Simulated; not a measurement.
Anti-La2O3-type Mg3Sb2

The numbers are results of PBE+SOC (plane waves, PAW), not measurements.

Numerical settings: plane-wave cutoff 520 eV, 12×12×6 k mesh (along the axes of the cell as run), Fermi–Dirac smearing 0.01 eV, PAW data made under PBE.

Cell: measured lattice: a = b = 4.5619 Å, c = 7.2294 Å, α = β = 90.00°, γ = 120.00°.

```json
{
 "band_gap": "0.01 eV (under three smearing widths, so not firm)",
 "smallest_direct_gap_on_the_k_points_sampled": "1.01 eV"
}
```

Note: cell and atoms aren't relaxed at this level (pressure 0.9 GPa).

The result took around 6 core-minutes (rough).
